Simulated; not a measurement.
## Molecular dynamics of AlClH3

The input (input.yaml):

```yaml
crystal:
  periodic: [false, false, false]
  atoms:
    - { symbol: Al, position_ang: [-0.000309, 0.009015, 0.028809] }
    - { symbol: Cl, position_ang: [0.001175, 0.018835, 2.549286] }
    - { symbol: H, position_ang: [1.380685, -0.011723, -0.760217] }
    - { symbol: H, position_ang: [-1.383301, -0.011492, -0.756679] }
    - { symbol: H, position_ang: [0.00175, -0.004636, 4.008802] }
magnetization:
  spin_polarized: true
  initial_magnetization: 1
basis:
  gaussian: { orbitals: def2-SVP }
hamiltonian:
  xc: cam_b3lyp
md:
  timestep: 0.5
  n_steps: 200
  ensemble: nve
  temperature: 100.0
  initial_velocities: maxwell_boltzmann
  seed: 4258
```

Command:

```bash
$ dft run input.yaml --threads 1 --pin off --max-ram 2048MiB --backend cpu --events-out ev --progress --plain --runs-dir out
```

It starts at the highest image of a converged band. Of that band: A vibrational analysis at the climbing image gives 2 clearly imaginary modes (529i, 387i cm⁻¹): a point of higher order. A lower path may pass nearby, or the ends, which weren't checked, may share the extra mode.

Output, in part (one step line in 3, the closing report, with atoms numbered from 0):

```
md step     0: t =     0.00 fs  T =   100.0 K  F+E_penalty+E_count = -19160.30056662 eV  E_kin = 0.038778 eV  conserved = -19160.26178862 eV  (38 SCF iters)
md step     3: t =     1.50 fs  T =    96.3 K  F+E_penalty+E_count = -19160.29912159 eV  E_kin = 0.037339 eV  conserved = -19160.26178266 eV  (28 SCF iters)
md step     6: t =     3.00 fs  T =    90.2 K  F+E_penalty+E_count = -19160.29674527 eV  E_kin = 0.034972 eV  conserved = -19160.26177284 eV  (27 SCF iters)
md step     9: t =     4.50 fs  T =    85.0 K  F+E_penalty+E_count = -19160.29471334 eV  E_kin = 0.032946 eV  conserved = -19160.26176763 eV  (26 SCF iters)
md step    12: t =     6.00 fs  T =    82.4 K  F+E_penalty+E_count = -19160.29373831 eV  E_kin = 0.031969 eV  conserved = -19160.26176976 eV  (25 SCF iters)
md step    15: t =     7.50 fs  T =    82.1 K  F+E_penalty+E_count = -19160.29360384 eV  E_kin = 0.031830 eV  conserved = -19160.26177392 eV  (27 SCF iters)
md step    18: t =     9.00 fs  T =    82.7 K  F+E_penalty+E_count = -19160.29383719 eV  E_kin = 0.032064 eV  conserved = -19160.26177362 eV  (28 SCF iters)
md step    21: t =    10.50 fs  T =    84.5 K  F+E_penalty+E_count = -19160.29454088 eV  E_kin = 0.032773 eV  conserved = -19160.26176832 eV  (28 SCF iters)
md step    24: t =    12.00 fs  T =    89.5 K  F+E_penalty+E_count = -19160.29646821 eV  E_kin = 0.034705 eV  conserved = -19160.26176318 eV  (28 SCF iters)
md step    27: t =    13.50 fs  T =    99.5 K  F+E_penalty+E_count = -19160.30033847 eV  E_kin = 0.038575 eV  conserved = -19160.26176366 eV  (31 SCF iters)
md step    30: t =    15.00 fs  T =   114.4 K  F+E_penalty+E_count = -19160.30612652 eV  E_kin = 0.044357 eV  conserved = -19160.26176989 eV  (30 SCF iters)
md step    33: t =    16.50 fs  T =   132.2 K  F+E_penalty+E_count = -19160.31305636 eV  E_kin = 0.051280 eV  conserved = -19160.26177597 eV  (30 SCF iters)
md step    36: t =    18.00 fs  T =   151.2 K  F+E_penalty+E_count = -19160.32039341 eV  E_kin = 0.058618 eV  conserved = -19160.26177500 eV  (29 SCF iters)
md step    39: t =    19.50 fs  T =   171.7 K  F+E_penalty+E_count = -19160.32834080 eV  E_kin = 0.066575 eV  conserved = -19160.26176613 eV  (29 SCF iters)
md step    42: t =    21.00 fs  T =   197.0 K  F+E_penalty+E_count = -19160.33813689 eV  E_kin = 0.076382 eV  conserved = -19160.26175538 eV  (29 SCF iters)
md step    45: t =    22.50 fs  T =   230.9 K  F+E_penalty+E_count = -19160.35130292 eV  E_kin = 0.089556 eV  conserved = -19160.26174695 eV  (29 SCF iters)
md step    48: t =    24.00 fs  T =   276.9 K  F+E_penalty+E_count = -19160.36912118 eV  E_kin = 0.107384 eV  conserved = -19160.26173691 eV  (29 SCF iters)
md step    51: t =    25.50 fs  T =   338.9 K  F+E_penalty+E_count = -19160.39314642 eV  E_kin = 0.131425 eV  conserved = -19160.26172109 eV  (28 SCF iters)
md step    54: t =    27.00 fs  T =   422.8 K  F+E_penalty+E_count = -19160.42565727 eV  E_kin = 0.163941 eV  conserved = -19160.26171592 eV  (28 SCF iters)
md step    57: t =    28.50 fs  T =   530.8 K  F+E_penalty+E_count = -19160.46759003 eV  E_kin = 0.205830 eV  conserved = -19160.26176046 eV  (28 SCF iters)
md step    60: t =    30.00 fs  T =   651.1 K  F+E_penalty+E_count = -19160.51431797 eV  E_kin = 0.252480 eV  conserved = -19160.26183772 eV  (28 SCF iters)
md step    63: t =    31.50 fs  T =   767.0 K  F+E_penalty+E_count = -19160.55920809 eV  E_kin = 0.297416 eV  conserved = -19160.26179223 eV  (28 SCF iters)
md step    66: t =    33.00 fs  T =   897.9 K  F+E_penalty+E_count = -19160.60987242 eV  E_kin = 0.348196 eV  conserved = -19160.26167651 eV  (26 SCF iters)
md step    69: t =    34.50 fs  T =  1073.0 K  F+E_penalty+E_count = -19160.67794290 eV  E_kin = 0.416087 eV  conserved = -19160.26185548 eV  (26 SCF iters)
md step    72: t =    36.00 fs  T =  1240.2 K  F+E_penalty+E_count = -19160.74302650 eV  E_kin = 0.480932 eV  conserved = -19160.26209452 eV  (26 SCF iters)
md step    75: t =    37.50 fs  T =  1336.1 K  F+E_penalty+E_count = -19160.78013183 eV  E_kin = 0.518107 eV  conserved = -19160.26202504 eV  (26 SCF iters)
md step    78: t =    39.00 fs  T =  1391.6 K  F+E_penalty+E_count = -19160.80148107 eV  E_kin = 0.539649 eV  conserved = -19160.26183199 eV  (26 SCF iters)
md step    81: t =    40.50 fs  T =  1478.0 K  F+E_penalty+E_count = -19160.83494914 eV  E_kin = 0.573138 eV  conserved = -19160.26181133 eV  (26 SCF iters)
md step    84: t =    42.00 fs  T =  1603.2 K  F+E_penalty+E_count = -19160.88373631 eV  E_kin = 0.621690 eV  conserved = -19160.26204641 eV  (26 SCF iters)
md step    87: t =    43.50 fs  T =  1688.3 K  F+E_penalty+E_count = -19160.91687018 eV  E_kin = 0.654700 eV  conserved = -19160.26217005 eV  (26 SCF iters)
md step    90: t =    45.00 fs  T =  1688.5 K  F+E_penalty+E_count = -19160.91659835 eV  E_kin = 0.654756 eV  conserved = -19160.26184281 eV  (25 SCF iters)
md step    93: t =    46.50 fs  T =  1678.0 K  F+E_penalty+E_count = -19160.91252717 eV  E_kin = 0.650681 eV  conserved = -19160.26184615 eV  (28 SCF iters)
md step    96: t =    48.00 fs  T =  1657.3 K  F+E_penalty+E_count = -19160.90485536 eV  E_kin = 0.642658 eV  conserved = -19160.26219702 eV  (28 SCF iters)
md step    99: t =    49.50 fs  T =  1554.3 K  F+E_penalty+E_count = -19160.86478369 eV  E_kin = 0.602727 eV  conserved = -19160.26205671 eV  (28 SCF iters)
md step   102: t =    51.00 fs  T =  1433.0 K  F+E_penalty+E_count = -19160.81744419 eV  E_kin = 0.555683 eV  conserved = -19160.26176156 eV  (27 SCF iters)
md step   105: t =    52.50 fs  T =  1399.4 K  F+E_penalty+E_count = -19160.80446819 eV  E_kin = 0.542660 eV  conserved = -19160.26180806 eV  (25 SCF iters)
md step   108: t =    54.00 fs  T =  1436.3 K  F+E_penalty+E_count = -19160.81909260 eV  E_kin = 0.556961 eV  conserved = -19160.26213169 eV  (26 SCF iters)
md step   111: t =    55.50 fs  T =  1426.9 K  F+E_penalty+E_count = -19160.81550987 eV  E_kin = 0.553338 eV  conserved = -19160.26217144 eV  (26 SCF iters)
md step   114: t =    57.00 fs  T =  1337.7 K  F+E_penalty+E_count = -19160.78056179 eV  E_kin = 0.518746 eV  conserved = -19160.26181612 eV  (26 SCF iters)
md step   117: t =    58.50 fs  T =  1247.7 K  F+E_penalty+E_count = -19160.74577720 eV  E_kin = 0.483842 eV  conserved = -19160.26193478 eV  (26 SCF iters)
md step   120: t =    60.00 fs  T =  1132.3 K  F+E_penalty+E_count = -19160.70126098 eV  E_kin = 0.439064 eV  conserved = -19160.26219650 eV  (26 SCF iters)
md step   123: t =    61.50 fs  T =   933.4 K  F+E_penalty+E_count = -19160.62396016 eV  E_kin = 0.361948 eV  conserved = -19160.26201171 eV  (27 SCF iters)
md step   126: t =    63.00 fs  T =   718.0 K  F+E_penalty+E_count = -19160.54017343 eV  E_kin = 0.278437 eV  conserved = -19160.26173662 eV  (27 SCF iters)
md step   129: t =    64.50 fs  T =   584.1 K  F+E_penalty+E_count = -19160.48820093 eV  E_kin = 0.226521 eV  conserved = -19160.26167951 eV  (27 SCF iters)
md step   132: t =    66.00 fs  T =   549.0 K  F+E_penalty+E_count = -19160.47485063 eV  E_kin = 0.212906 eV  conserved = -19160.26194417 eV  (27 SCF iters)
md step   135: t =    67.50 fs  T =   528.0 K  F+E_penalty+E_count = -19160.46687350 eV  E_kin = 0.204741 eV  conserved = -19160.26213295 eV  (25 SCF iters)
md step   138: t =    69.00 fs  T =   489.4 K  F+E_penalty+E_count = -19160.45131944 eV  E_kin = 0.189761 eV  conserved = -19160.26155828 eV  (25 SCF iters)
md step   141: t =    70.50 fs  T =   601.3 K  F+E_penalty+E_count = -19160.49474646 eV  E_kin = 0.233167 eV  conserved = -19160.26157917 eV  (27 SCF iters)
md step   144: t =    72.00 fs  T =   848.7 K  F+E_penalty+E_count = -19160.59147503 eV  E_kin = 0.329114 eV  conserved = -19160.26236143 eV  (26 SCF iters)
md step   147: t =    73.50 fs  T =  1003.0 K  F+E_penalty+E_count = -19160.65119637 eV  E_kin = 0.388924 eV  conserved = -19160.26227193 eV  (26 SCF iters)
md step   150: t =    75.00 fs  T =  1071.3 K  F+E_penalty+E_count = -19160.67723985 eV  E_kin = 0.415423 eV  conserved = -19160.26181719 eV  (27 SCF iters)
md step   153: t =    76.50 fs  T =  1201.4 K  F+E_penalty+E_count = -19160.72753665 eV  E_kin = 0.465864 eV  conserved = -19160.26167289 eV  (27 SCF iters)
md step   156: t =    78.00 fs  T =  1439.3 K  F+E_penalty+E_count = -19160.82016633 eV  E_kin = 0.558135 eV  conserved = -19160.26203107 eV  (27 SCF iters)
md step   159: t =    79.50 fs  T =  1659.0 K  F+E_penalty+E_count = -19160.90576067 eV  E_kin = 0.643308 eV  conserved = -19160.26245250 eV  (26 SCF iters)
md step   162: t =    81.00 fs  T =  1732.3 K  F+E_penalty+E_count = -19160.93367135 eV  E_kin = 0.671753 eV  conserved = -19160.26191829 eV  (26 SCF iters)
md step   165: t =    82.50 fs  T =  1792.3 K  F+E_penalty+E_count = -19160.95668201 eV  E_kin = 0.695018 eV  conserved = -19160.26166409 eV  (26 SCF iters)
md step   168: t =    84.00 fs  T =  1893.9 K  F+E_penalty+E_count = -19160.99689952 eV  E_kin = 0.734435 eV  conserved = -19160.26246470 eV  (26 SCF iters)
md step   171: t =    85.50 fs  T =  1845.1 K  F+E_penalty+E_count = -19160.97779357 eV  E_kin = 0.715476 eV  conserved = -19160.26231770 eV  (26 SCF iters)
md step   174: t =    87.00 fs  T =  1699.2 K  F+E_penalty+E_count = -19160.92067416 eV  E_kin = 0.658929 eV  conserved = -19160.26174493 eV  (27 SCF iters)
md step   177: t =    88.50 fs  T =  1650.7 K  F+E_penalty+E_count = -19160.90180298 eV  E_kin = 0.640102 eV  conserved = -19160.26170122 eV  (26 SCF iters)
md step   180: t =    90.00 fs  T =  1714.6 K  F+E_penalty+E_count = -19160.92711569 eV  E_kin = 0.664892 eV  conserved = -19160.26222370 eV  (26 SCF iters)
md step   183: t =    91.50 fs  T =  1713.3 K  F+E_penalty+E_count = -19160.92678520 eV  E_kin = 0.664373 eV  conserved = -19160.26241267 eV  (26 SCF iters)
md step   186: t =    93.00 fs  T =  1584.4 K  F+E_penalty+E_count = -19160.87595491 eV  E_kin = 0.614388 eV  conserved = -19160.26156706 eV  (25 SCF iters)
md step   189: t =    94.50 fs  T =  1534.6 K  F+E_penalty+E_count = -19160.85681032 eV  E_kin = 0.595083 eV  conserved = -19160.26172767 eV  (26 SCF iters)
md step   192: t =    96.00 fs  T =  1529.4 K  F+E_penalty+E_count = -19160.85545708 eV  E_kin = 0.593087 eV  conserved = -19160.26237047 eV  (26 SCF iters)
md step   195: t =    97.50 fs  T =  1409.8 K  F+E_penalty+E_count = -19160.80863787 eV  E_kin = 0.546678 eV  conserved = -19160.26195969 eV  (26 SCF iters)
md step   198: t =    99.00 fs  T =  1301.3 K  F+E_penalty+E_count = -19160.76615975 eV  E_kin = 0.504610 eV  conserved = -19160.26154940 eV  (26 SCF iters)
md step   200: t =   100.00 fs  T =  1312.4 K  F+E_penalty+E_count = -19160.77054774 eV  E_kin = 0.508908 eV  conserved = -19160.26163945 eV  (26 SCF iters)
Total energy: -19160.77066370 eV, -704.1453342541 hartree
Atom 0 at     0.015884    -0.053135    -0.341561 Å, force     0.152538     0.624043    -0.057749 eV/Å
Atom 1 at    -0.001267    -0.008830     2.827749 Å, force    -0.646026     1.000589     1.177132 eV/Å
Atom 2 at     1.374482     0.681639    -0.842123 Å, force    -0.035345    -0.340551     0.133524 eV/Å
Atom 3 at    -1.139882     1.047800    -0.218071 Å, force    -0.210168    -0.204426     0.001286 eV/Å
Atom 4 at    -0.583029     0.879248     3.672782 Å, force     0.739000    -1.079656    -1.254193 eV/Å
Dipole moment:    -0.164972    -0.000571     0.453583 e Å
```

The run went to its last step. The conserved energy stayed within 0.16 meV per atom of its start (net change 0.03 meV per atom), so the integration is sound. The kinetic energy rose, since the run started high on the potential surface and went downhill. It ends in pieces (AlH2 + ClH), so much of that is their flight and rotation, not heat. A run of 0.1 ps of so small a system gives no equilibrium averages.

Between its relaxed ends the band would form Cl2–H5 and break Al1–Cl2. These pairs go: Cl2–H5 1.46 → 1.36 Å, Al1–Cl2 2.52 → 3.17 Å. In the last frame they stand as after the step (other bonds may differ from the relaxed reactants and products). It ends as AlH2 + ClH. Pairs count as bonded within 1.25 times the sum of covalent radii (0.12 Å more for H–H).

Last frame:

```xyz
5
Properties=species:S:1:pos:R:3
Al 0.016 -0.053 -0.342
Cl -0.001 -0.009 2.828
H 1.375 0.682 -0.842
H -1.140 1.048 -0.218
H -0.583 0.879 3.673
```

Run time: 3.2 min on 1 thread of Intel(R) Xeon(R) 6975P-C (Granite Rapids), with other jobs on the host, peak memory 0.14 GiB.
